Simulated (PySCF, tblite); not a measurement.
# C4H10O: protonation, NMR shifts

What do calculations give for the protonation, NMR shifts of C4H10O (`CCOCC`)?

Programs: tblite 0.8.0 and PySCF 2.14.0, with routines of our own; each step states its level. All values are computed. Atoms count from 0.

## Step 1: The starting structure

15 atoms, charge 0, multiplicity 1; geometry from: start built from the parent or by distance geometry.

## Step 2: Geometry optimisation with GFN2-xTB

What the job is given:

```
{"job": {"kind": "relax", "xc": "GFN2-xTB", "basis": "xTB"}, "charge": 0, "multiplicity": 1}
C     -2.300800    -0.314600    -0.245700
C     -0.943400     0.315000    -0.333300
O     -0.137600    -0.227800     0.765100
C      1.153200     0.350600     0.815900
C      2.088500    -0.306600    -0.162600
H     -2.963900     0.067700    -1.054700
H     -2.791100    -0.076500     0.709200
H     -2.247300    -1.390200    -0.313200
H     -0.462100     0.052200    -1.272200
H     -1.016300     1.392500    -0.210500
H      1.523800     0.125700     1.837500
H      1.113800     1.418100     0.717100
H      1.786000    -0.057300    -1.182500
H      3.124900     0.043900    -0.031400
H      2.063600    -1.376700    -0.082600
```

The run is started by

```sh
OMP_NUM_THREADS=1 python redox_run.py task.json out
```

The driver reads the jobs from task.json and runs them one after another.

The log of the run:

```text
step      E/eV     max force
  0    -482.06856    1.728
  1    -482.17182    0.333
  2    -482.17929    0.219
  3    -482.18504    0.207
  4    -482.18943    0.166
  5    -482.19124    0.122
  6    -482.19222    0.071
  7    -482.19298    0.083
  8    -482.19355    0.076
  9    -482.19396    0.058
 10    -482.19429    0.052
 11    -482.19457    0.044
 12    -482.19477    0.037
 13    -482.19492    0.033
 14    -482.19506    0.030
 15    -482.19518    0.028
 16    -482.19527    0.030
 17    -482.19535    0.019
 18    -482.19540    0.024
 19    -482.19544    0.020
 20    -482.19549    0.019
 21    -482.19554    0.022
 22    -482.19561    0.026
 23    -482.19568    0.027
 24    -482.19573    0.018
 25    -482.19579    0.021
 26    -482.19584    0.021
 27    -482.19590    0.021
 28    -482.19594    0.017
 29    -482.19598    0.018
 30    -482.19602    0.022
 31    -482.19607    0.024
 32    -482.19613    0.026
 33    -482.19621    0.033
 34    -482.19630    0.033
 35    -482.19641    0.027
 36    -482.19652    0.026
 37    -482.19661    0.020
 38    -482.19667    0.021
 39    -482.19674    0.021
 40    -482.19682    0.029
 41    -482.19691    0.026
 42    -482.19701    0.022
 43    -482.19712    0.026
 44    -482.19727    0.032
 45    -482.19745    0.038
 46    -482.19761    0.033
 47    -482.19775    0.038
 48    -482.19789    0.034
 49    -482.19804    0.038
 50    -482.19817    0.030
 51    -482.19824    0.018
 52    -482.19828    0.016
 53    -482.19830    0.015
 54    -482.19833    0.015
 55    -482.19838    0.015
 56    -482.19843    0.019
 57    -482.19852    0.028
 58    -482.19863    0.032
 59    -482.19876    0.034
 60    -482.19892    0.032
 61    -482.19910    0.031
 62    -482.19928    0.049
 63    -482.19942    0.033
 64    -482.19951    0.022
 65    -482.19957    0.020
 66    -482.19961    0.019
 67    -482.19965    0.015
 68    -482.19968    0.013
 69    -482.19970    0.010
 70    -482.19972    0.012
 71    -482.19973    0.010
 72    -482.19974    0.007
```

The steps of the relaxation: (not every step is listed)

```tsv
step	energy from step 0 (eV)	largest force (eV/Å)
0	0.0000	1.7276
1	-0.1033	0.3328
2	-0.1107	0.2189
3	-0.1165	0.2071
4	-0.1209	0.1662
5	-0.1227	0.1220
6	-0.1237	0.0708
7	-0.1244	0.0832
8	-0.1250	0.0762
13	-0.1264	0.0333
18	-0.1268	0.0236
23	-0.1271	0.0269
28	-0.1274	0.0175
33	-0.1277	0.0330
38	-0.1281	0.0206
43	-0.1286	0.0257
48	-0.1293	0.0344
53	-0.1297	0.0154
58	-0.1301	0.0317
63	-0.1309	0.0328
67	-0.1311	0.0151
68	-0.1311	0.0135
69	-0.1311	0.0102
70	-0.1312	0.0124
71	-0.1312	0.0102
72	-0.1312	0.0070
```

Close pairs (by a distance rule), those that changed most:

```tsv
bond	before (Å)	after (Å)	change (Å)
C1–O2	1.466	1.412	-0.055
C3–H11	1.073	1.102	+0.029
C0–H5	1.114	1.087	-0.027
C3–C4	1.505	1.528	+0.024
C0–C1	1.499	1.521	+0.022
C3–H10	1.110	1.093	-0.016
C4–H13	1.102	1.086	-0.015
C1–H9	1.087	1.102	+0.015
```

The next job starts from the end point, and lists it.

## Step 3: Vibrational analysis with GFN2-xTB

What the job is given:

```
{"job": {"kind": "ir", "xc": "GFN2-xTB", "basis": "xTB"}, "charge": 0, "multiplicity": 1}
C     -2.345184    -0.278429    -0.204706
C     -0.913059     0.208641    -0.361473
O     -0.165782    -0.246956     0.745939
C      1.129483     0.292825     0.852624
C      2.112776    -0.226543    -0.195982
H     -2.954698     0.082304    -1.028756
H     -2.756536     0.084630     0.733019
H     -2.365031    -1.364466    -0.192411
H     -0.489374    -0.175600    -1.301219
H     -0.886371     1.309989    -0.399329
H      1.467628     0.000330     1.850480
H      1.084198     1.392947     0.805085
H      1.859757     0.140609    -1.187660
H      3.116290     0.109161     0.050130
H      2.097075    -1.313464    -0.209565
```

The log of the run:

```text
mode    cm-1     km/mol
  1      61.2      0.10
  2     116.2      4.06
  3     201.4      0.13
  4     205.5      0.98
  5     295.9      3.22
  6     360.2      3.97
  7     500.9      3.19
  8     820.8      7.49
  9     841.4      2.54
 10     881.6      5.05
 11     958.3      3.64
 12    1069.5     14.97
 13    1083.1     15.81
 14    1098.9      6.58
 15    1129.9    100.33
 16    1152.7     35.87
 17    1180.5     32.14
 18    1256.8      0.62
 19    1275.7      7.44
 20    1343.3     20.78
 21    1349.0      5.71
 22    1397.8      7.80
 23    1400.7     11.10
 24    1464.4      0.28
 25    1475.5      2.30
 26    1487.6      0.38
 27    1495.7      7.48
 28    1496.2      0.18
 29    1500.4      3.30
 30    2834.0     75.71
 31    2846.1     77.95
 32    2874.0     59.75
 33    2962.8     30.85
 34    3039.4     38.75
 35    3043.7     32.07
 36    3046.4     16.99
 37    3048.0     29.49
 38    3050.6     32.50
 39    3054.5     24.61
ZPE 351.106  H(298)-E 371.779  G(298)-E 272.299 kJ/mol  S 333.66 J/(mol K)
```

Which atoms move in the most intense modes:

```tsv
cm⁻¹	km/mol	atoms
1130	100.3	O2 30 %, C3 25 %, C1 14 %
1153	35.9	C1 23 %, H8 21 %, H9 13 %, H6 10 %
1180	32.1	C3 19 %, C1 12 %, O2 11 %, H12 11 %
2834	75.7	H9 71 %, H8 20 %
2846	78.0	H11 93 %
2874	59.8	H8 73 %, H9 22 %
3039	38.8	H12 86 %
3051	32.5	H6 66 %, H7 24 %
```

## Step 4: Relaxing the molecule at PBE0-D3(BJ)/def2-SVP

The job, as its differences from that of step 3:

```diff
@@ -1,2 +1,2 @@
-{"job": {"kind": "ir", "xc": "GFN2-xTB", "basis": "xTB"}, "charge": 0, "multiplicity": 1}
+{"job": {"xc": "PBE0", "basis": "def2-SVP", "d3": "d3bj", "grid": 1, "kind": "geom"}, "charge": 0, "multiplicity": 1}
 C     -2.345184    -0.278429    -0.204706
```

The log of the run:

```text
step   0  E = -233.21598784  max force = 0.015943
step   1  E = -233.21730107  max force = 0.002857
step   2  E = -233.21733153  max force = 0.000216
step   3  E = -233.21733760  max force = 0.000159
optimisation converged
```

Wall time 20 s (1 thread of Arm Neoverse V1, shared host); peak memory 0.52 GiB.

The steps of the relaxation:

```tsv
step	energy from step 0 (eV)	largest force component (eV/Å)
0	0.0000	0.8198
1	-0.0357	0.1469
2	-0.0366	0.0111
3	-0.0367	0.0082
```

Close pairs (by a distance rule), those that changed most:

```tsv
bond	before (Å)	after (Å)	change (Å)
C4–H13	1.086	1.101	+0.014
C0–H7	1.086	1.100	+0.014
C4–H14	1.087	1.101	+0.014
C0–H6	1.086	1.100	+0.013
C0–H5	1.087	1.100	+0.013
C4–H12	1.087	1.101	+0.013
C1–O2	1.412	1.400	-0.011
C0–C1	1.521	1.510	-0.011
```

The next job starts from the end point, and lists it.

```tsv
at the end point	value
point group (found at 0.08 Å tolerance)	C1
rotational constants (GHz, main isotopes)	13.883, 2.507, 2.347
dipole moment (D)	1.16
```

## Step 5: Harmonic vibrations (C4H10O): PBE0-D3(BJ)/def2-SVP

What the job is given:

```
{"job": {"xc": "PBE0", "basis": "def2-SVP", "d3": "d3bj", "grid": 2, "kind": "hessian"}, "charge": 0, "multiplicity": 1}
C     -2.335824    -0.241850    -0.198840
C     -0.915451     0.253745    -0.331100
O     -0.165390    -0.241437     0.742346
C      1.138200     0.260347     0.841687
C      2.094348    -0.279215    -0.208169
H     -2.954726     0.120277    -1.032989
H     -2.778980     0.106612     0.745616
H     -2.358593    -1.341623    -0.199437
H     -0.492160    -0.071670    -1.302652
H     -0.891614     1.364317    -0.333780
H      1.492327    -0.024175     1.845122
H      1.124848     1.370094     0.807260
H      1.831984     0.055458    -1.223202
H      3.119633     0.064255    -0.002585
H      2.090513    -1.379810    -0.199174
```

The log of the run:

```text
coarse grid: 11632 points
cycle   1  E = -233.1120859563  dE =  3.036e-01  |g| = 5.515e-01  |ddm| = 3.578e+00
cycle   2  E = -233.0612907897  dE =  5.080e-02  |g| = 7.618e-01  |ddm| = 1.453e+00
cycle   3  E = -233.1763333178  dE = -1.150e-01  |g| = 7.613e-02  |ddm| = 9.264e-01
cycle   4  E = -233.1773518480  dE = -1.019e-03  |g| = 2.916e-02  |ddm| = 7.881e-02
cycle   5  E = -233.1775560098  dE = -2.042e-04  |g| = 3.228e-03  |ddm| = 2.727e-02
cycle   6  E = -233.1775581878  dE = -2.178e-06  |g| = 4.730e-04  |ddm| = 3.320e-03
final grid: 109760 points
cycle   7  E = -233.2173476457  dE = -2.569e-05  |g| = 1.009e-02  |ddm| = 2.607e-02
cycle   8  E = -233.2173328326  dE =  1.481e-05  |g| = 1.346e-02  |ddm| = 1.806e-02
cycle   9  E = -233.2173701381  dE = -3.731e-05  |g| = 1.221e-03  |ddm| = 1.049e-02
cycle  10  E = -233.2173704751  dE = -3.370e-07  |g| = 1.090e-04  |ddm| = 1.474e-03
cycle  11  E = -233.2173704775  dE = -2.357e-09  |g| = 2.310e-05  |ddm| = 1.217e-04
cycle  12  E = -233.2173704776  dE = -1.181e-10  |g| = 8.090e-06  |ddm| = 3.640e-05
cycle  13  E = -233.2173704776  dE = -1.415e-11  |g| = 1.255e-06  |ddm| = 7.735e-06
converged SCF energy = -233.2173704776

mode    cm-1
  1      56.9
  2     121.3
  3     221.8
  4     256.1
  5     316.1
  6     377.8
  7     510.4
  8     797.5
  9     819.9
 10     862.7
 11     945.4
 12    1076.0
 13    1104.0
 14    1125.9
 15    1177.3
 16    1197.9
 17    1235.2
 18    1292.9
 19    1329.5
 20    1368.7
 21    1377.4
 22    1413.1
 23    1433.8
 24    1451.3
 25    1457.8
 26    1465.2
 27    1476.2
 28    1483.4
 29    1512.2
 30    2979.1
 31    2992.0
 32    3025.8
 33    3060.4
 34    3065.3
 35    3109.0
 36    3157.3
 37    3161.7
 38    3166.7
 39    3168.3
ZPE 359.771  H(298)-E 380.024  G(298)-E 281.532 kJ/mol  S 330.34 J/(mol K)
```

Wall time 4.8 min (1 thread of Arm Neoverse V1, shared host); peak memory 1.7 GiB.

Zero-point energy 359.77 kJ/mol (xTB gave 351.11).

## Step 6: Single point (C4H10O): wB97X-D3(BJ)/def2-TZVP

Geometry: PBE0-D3(BJ)/def2-SVP.

The job, as its differences from that of step 5:

```diff
@@ -1,2 +1,2 @@
-{"job": {"xc": "PBE0", "basis": "def2-SVP", "d3": "d3bj", "grid": 2, "kind": "hessian"}, "charge": 0, "multiplicity": 1}
+{"job": {"kind": "sp", "xc": "wB97X", "basis": "def2-TZVP", "d3": "d3bj", "grid": 2}, "charge": 0, "multiplicity": 1}
 C     -2.335824    -0.241850    -0.198840
```

The log of the run:

```text
coarse grid: 11632 points
cycle   1  E = -233.8039308915  dE =  5.373e-01  |g| = 5.689e-01  |ddm| = 2.493e+00
cycle   2  E = -233.8056879964  dE = -1.757e-03  |g| = 6.089e-01  |ddm| = 7.319e-01
cycle   3  E = -233.8658338430  dE = -6.015e-02  |g| = 4.500e-02  |ddm| = 3.925e-01
cycle   4  E = -233.8662285965  dE = -3.948e-04  |g| = 1.817e-02  |ddm| = 4.244e-02
cycle   5  E = -233.8663046293  dE = -7.603e-05  |g| = 3.809e-03  |ddm| = 1.745e-02
cycle   6  E = -233.8663083498  dE = -3.720e-06  |g| = 4.557e-04  |ddm| = 4.050e-03
final grid: 109760 points
cycle   7  E = -233.8559798599  dE = -5.387e-05  |g| = 5.501e-03  |ddm| = 3.292e-02
cycle   8  E = -233.8559800744  dE = -2.145e-07  |g| = 5.607e-03  |ddm| = 6.197e-03
cycle   9  E = -233.8559850596  dE = -4.985e-06  |g| = 4.536e-04  |ddm| = 2.900e-03
cycle  10  E = -233.8559850972  dE = -3.769e-08  |g| = 2.030e-04  |ddm| = 5.801e-04
cycle  11  E = -233.8559851074  dE = -1.014e-08  |g| = 2.174e-05  |ddm| = 2.167e-04
cycle  12  E = -233.8559851076  dE = -2.426e-10  |g| = 5.677e-06  |ddm| = 5.944e-05
converged SCF energy = -233.8559851076
```

Wall time 12 s (1 thread of Arm Neoverse V1, shared host); peak memory 0.72 GiB.

## Step 7: Optimising the geometry with GFN2-xTB

This step treats C4H11O+, `CC[OH+]CC`.

What the job is given:

```
{"job": {"kind": "relax", "xc": "GFN2-xTB", "basis": "xTB"}, "charge": 1, "multiplicity": 1}
C     -2.319600    -0.248000    -0.204100
C     -0.926200     0.262400    -0.354100
O     -0.147900    -0.249000     0.745500
C      1.135700     0.275000     0.821100
C      2.091100    -0.283100    -0.196800
H     -2.965700     0.118600    -1.041800
H     -2.778600     0.112400     0.734600
H     -2.347100    -1.332600    -0.194400
H     -0.483200    -0.078500    -1.303900
H     -0.901000     1.361600    -0.328500
H      1.485400    -0.028100     1.838300
H      1.116400     1.363400     0.807100
H      1.820800     0.057800    -1.206600
H      3.127100     0.062300    -0.011500
H      2.083000    -1.362900    -0.198700
H      0.213200    -1.144000     0.645800
```

The log of the run:

```text
step      E/eV     max force
  0    -483.27569    3.254
  1    -483.46385    1.334
  2    -483.53260    1.104
  3    -483.60255    0.745
  4    -483.63774    0.593
  5    -483.66796    0.365
  6    -483.68432    0.323
  7    -483.69357    0.226
  8    -483.69901    0.205
  9    -483.70171    0.137
 10    -483.70372    0.140
 11    -483.70656    0.153
 12    -483.71010    0.228
 13    -483.71343    0.193
 14    -483.71573    0.111
 15    -483.71731    0.107
 16    -483.71876    0.119
 17    -483.72005    0.125
 18    -483.72085    0.069
 19    -483.72130    0.047
 20    -483.72164    0.041
 21    -483.72189    0.041
 22    -483.72205    0.029
 23    -483.72216    0.029
 24    -483.72228    0.035
 25    -483.72243    0.037
 26    -483.72257    0.029
 27    -483.72271    0.035
 28    -483.72286    0.041
 29    -483.72303    0.044
 30    -483.72321    0.047
 31    -483.72339    0.033
 32    -483.72355    0.034
 33    -483.72368    0.036
 34    -483.72382    0.039
 35    -483.72396    0.040
 36    -483.72412    0.032
 37    -483.72430    0.034
 38    -483.72449    0.037
 39    -483.72468    0.037
 40    -483.72488    0.041
 41    -483.72508    0.038
 42    -483.72526    0.034
 43    -483.72541    0.026
 44    -483.72552    0.026
 45    -483.72563    0.027
 46    -483.72574    0.025
 47    -483.72584    0.029
 48    -483.72594    0.032
 49    -483.72605    0.032
 50    -483.72617    0.039
 51    -483.72630    0.031
 52    -483.72641    0.030
 53    -483.72650    0.031
 54    -483.72663    0.035
 55    -483.72682    0.043
 56    -483.72703    0.034
 57    -483.72724    0.034
 58    -483.72742    0.038
 59    -483.72760    0.044
 60    -483.72776    0.041
 61    -483.72792    0.036
 62    -483.72805    0.024
 63    -483.72815    0.021
 64    -483.72824    0.020
 65    -483.72833    0.024
 66    -483.72843    0.031
 67    -483.72857    0.033
 68    -483.72875    0.039
 69    -483.72899    0.042
 70    -483.72929    0.041
 71    -483.72961    0.044
 72    -483.72992    0.047
 73    -483.73015    0.046
 74    -483.73035    0.035
 75    -483.73051    0.039
 76    -483.73065    0.031
 77    -483.73077    0.022
 78    -483.73085    0.016
 79    -483.73088    0.012
 80    -483.73091    0.011
 81    -483.73094    0.011
 82    -483.73096    0.011
 83    -483.73098    0.013
 84    -483.73100    0.015
 85    -483.73103    0.015
 86    -483.73106    0.014
 87    -483.73111    0.016
 88    -483.73117    0.018
 89    -483.73124    0.019
 90    -483.73133    0.023
 91    -483.73144    0.028
 92    -483.73159    0.030
 93    -483.73178    0.036
 94    -483.73198    0.034
 95    -483.73213    0.037
 96    -483.73221    0.040
 97    -483.73239    0.025
 98    -483.73249    0.012
 99    -483.73254    0.008
```

Relaxation path: (not every step is listed)

```tsv
step	energy from step 0 (eV)	largest force (eV/Å)
0	0.0000	3.2537
1	-0.1882	1.3340
2	-0.2569	1.1042
3	-0.3269	0.7449
4	-0.3621	0.5926
5	-0.3923	0.3646
6	-0.4086	0.3234
7	-0.4179	0.2259
8	-0.4233	0.2053
16	-0.4431	0.1193
24	-0.4466	0.0348
32	-0.4479	0.0343
40	-0.4492	0.0406
48	-0.4502	0.0318
56	-0.4513	0.0342
64	-0.4526	0.0204
72	-0.4542	0.0468
80	-0.4552	0.0108
88	-0.4555	0.0182
94	-0.4563	0.0340
95	-0.4564	0.0366
96	-0.4565	0.0401
97	-0.4567	0.0251
98	-0.4568	0.0122
99	-0.4568	0.0077
```

Distances of close pairs at the start and the end, largest changes first:

```tsv
bond	before (Å)	after (Å)	change (Å)
O2–C3	1.388	1.470	+0.082
C0–H5	1.120	1.086	-0.033
C1–O2	1.441	1.471	+0.030
C3–H10	1.118	1.093	-0.025
C4–H13	1.108	1.086	-0.021
C0–C1	1.491	1.511	+0.020
C0–H6	1.105	1.087	-0.018
C4–H12	1.100	1.087	-0.012
```

The next job starts from the end point, and lists it.

## Step 8: Harmonic vibrations with GFN2-xTB

What the job is given:

```
{"job": {"kind": "ir", "xc": "GFN2-xTB", "basis": "xTB"}, "charge": 1, "multiplicity": 1}
C     -2.281913    -0.346494    -0.276777
C     -0.986171     0.430793    -0.275260
O     -0.139787    -0.082600     0.813380
C      1.268041     0.340757     0.805505
C      2.097906    -0.409190    -0.210687
H     -2.944063     0.067986    -1.031579
H     -2.781879    -0.271193     0.685315
H     -2.117881    -1.394757    -0.518643
H     -0.463185     0.337945    -1.229731
H     -1.153645     1.484813    -0.046009
H      1.623993     0.154722     1.821618
H      1.264870     1.416020     0.621802
H      1.779938    -0.209949    -1.230967
H      3.131315    -0.085505    -0.123433
H      2.074458    -1.482116    -0.028506
H     -0.168513    -1.063938     0.776037
```

The log of the run:

```text
mode    cm-1     km/mol
  1      52.7      1.21
  2     106.1      4.89
  3     196.7      0.35
  4     238.4      1.86
  5     274.5      3.19
  6     344.5      5.60
  7     444.6      5.16
  8     781.2    141.77
  9     790.0     13.13
 10     832.8      6.59
 11     858.7     27.67
 12     883.5     44.50
 13    1005.1    102.60
 14    1018.1     15.74
 15    1047.9     24.08
 16    1096.5      2.48
 17    1128.0     28.91
 18    1151.5      8.53
 19    1202.9     13.14
 20    1219.5      2.83
 21    1245.5     71.80
 22    1295.6      7.77
 23    1300.6     16.44
 24    1408.9     21.58
 25    1413.0     35.43
 26    1433.3      8.74
 27    1442.2      5.06
 28    1464.3      7.32
 29    1466.6     11.77
 30    1471.0     21.19
 31    1477.4     25.56
 32    2992.7      4.49
 33    3000.8      0.26
 34    3013.3      0.63
 35    3020.6      0.60
 36    3043.2      0.07
 37    3044.3     13.16
 38    3057.2      6.70
 39    3064.1      2.70
 40    3073.9      0.49
 41    3074.7      1.81
 42    3205.8     73.43
ZPE 380.906  H(298)-E 402.249  G(298)-E 301.501 kJ/mol  S 337.91 J/(mol K)
```

Which atoms move in the most intense modes:

```tsv
cm⁻¹	km/mol	atoms
781	141.8	H15 45 %, O2 25 %
859	27.7	H15 19 %, H14 13 %, H11 11 %
884	44.5	O2 44 %, C3 15 %, C1 12 %
1005	102.6	H5 19 %, H13 12 %, C1 12 %, C0 11 %
1128	28.9	C1 16 %, C3 11 %, H8 10 %
1246	71.8	H15 37 %, H10 23 %, H8 11 %
1413	35.4	H13 27 %, H14 20 %, H12 19 %, C4 14 %
3206	73.4	H15 94 %
```

## Step 9: Optimising the geometry at PBE0-D3(BJ)/def2-SVP

This step treats C4H11O+, `CC[OH+]CC`.

The job, as its differences from that of step 8:

```diff
@@ -1,2 +1,2 @@
-{"job": {"kind": "ir", "xc": "GFN2-xTB", "basis": "xTB"}, "charge": 1, "multiplicity": 1}
+{"job": {"xc": "PBE0", "basis": "def2-SVP", "d3": "d3bj", "grid": 1, "kind": "geom"}, "charge": 1, "multiplicity": 1}
 C     -2.281913    -0.346494    -0.276777
```

The log of the run:

```text
step   0  E = -233.54185877  max force = 0.023215
step   1  E = -233.54492581  max force = 0.005775
step   2  E = -233.54509083  max force = 0.001298
step   3  E = -233.54512660  max force = 0.001046
step   4  E = -233.54513765  max force = 0.000483
step   5  E = -233.54514484  max force = 0.000255
optimisation converged
```

Wall time 31 s (1 thread of Arm Neoverse V1, shared host); peak memory 0.54 GiB.

Step by step:

```tsv
step	energy from step 0 (eV)	largest force component (eV/Å)
0	0.0000	1.1938
1	-0.0835	0.2970
2	-0.0879	0.0667
3	-0.0889	0.0538
4	-0.0892	0.0248
5	-0.0894	0.0131
```

Distances of close pairs at the start and the end, largest changes first:

```tsv
bond	before (Å)	after (Å)	change (Å)
O2–C3	1.470	1.491	+0.021
C1–O2	1.471	1.490	+0.019
C4–H13	1.086	1.101	+0.014
C0–H5	1.086	1.100	+0.014
C0–C1	1.511	1.498	-0.013
C0–H7	1.088	1.101	+0.013
C4–H14	1.089	1.101	+0.012
C0–H6	1.087	1.099	+0.012
```

The final coordinates are the input of the step that follows.

```tsv
at the end point	value
point group (found at 0.08 Å tolerance)	C1
rotational constants (GHz, main isotopes)	12.871, 2.300, 2.201
```

(Continued in part 2 of 2.)
